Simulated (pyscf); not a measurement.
NH₂• (SMILES [NH2]) + HF (SMILES F) -> NH₃ (SMILES N) + F• (SMILES [F]), a hydrogen abstraction (doublet surface; F–H broken, H–N formed). Optimised with ωB97X-D3(BJ)/def2-SVP in PySCF. MP2 and CC: frozen core, UHF for open shells. ΔMP2 is the change of the MP2 total energy from the triple- to the quadruple-zeta basis. Energies in kJ/mol from the separated reactants.

Small-basis levels: PySCF, no dispersion term, spherical d functions. AM1 to PM7: differences of heats of formation from MOPAC. Open shells are spin-unrestricted. 

```
level                             barrier  reaction energy
--------------------------------  -------  ---------------
HF/3-21G                                ?            -25.7
HF/6-31G*                           102.4            +27.4
SVWN5/6-31G*                        -87.4            +97.2
B3LYP/STO-3G                        -46.2            -28.6
B3LYP/6-31G*                            ?            +72.7
B3LYP/6-311+G**                      13.1           +104.4
AM1                                 254.4           +173.2
CCSD(T)/def2-TZVPP + ΔMP2(QZVPP)        ?           +107.7
```

Question: Fill in the missing entries.

Answer: 
- HF/3-21G, barrier: 29.6
- B3LYP/6-31G*, barrier: -12.1
- CCSD(T)/def2-TZVPP + ΔMP2(QZVPP), barrier: 70.1

Against the last row the barrier runs from -157.6 (SVWN5/6-31G*) to +184.2 kJ/mol (AM1). CCSD(T)/def2-TZVPP + ΔMP2(QZVPP) has limits of its own. On the reactant side the descent ends in a bound adduct, 44.7 kJ/mol under the separated species and 77.8 kJ/mol under the saddle at ωB97X-D3(BJ)/def2-TZVP. On the product side the descent ends in a bound adduct, 71.0 kJ/mol under the separated species and 8.3 kJ/mol under the saddle at ωB97X-D3(BJ)/def2-TZVP. At CCSD(T) the saddle lies under the separated products, which points to a path from their complex (located at ωB97X-D3(BJ) alone), and parting the products costs more than the saddle. At ωB97X-D3(BJ) the barrier from the zero used here is 33.1 kJ/mol. One saddle was located; it need not be the lowest between these sides. The angle at the transferred H is 118°: a side-on saddle, likely not the lowest. The CCSD(T) − MP2 part came from the unnamed code, without density fitting, on the same reference. An open-shell T1 diagnostic exceeds 0.045. Left out: the spin-orbit lowering of F.
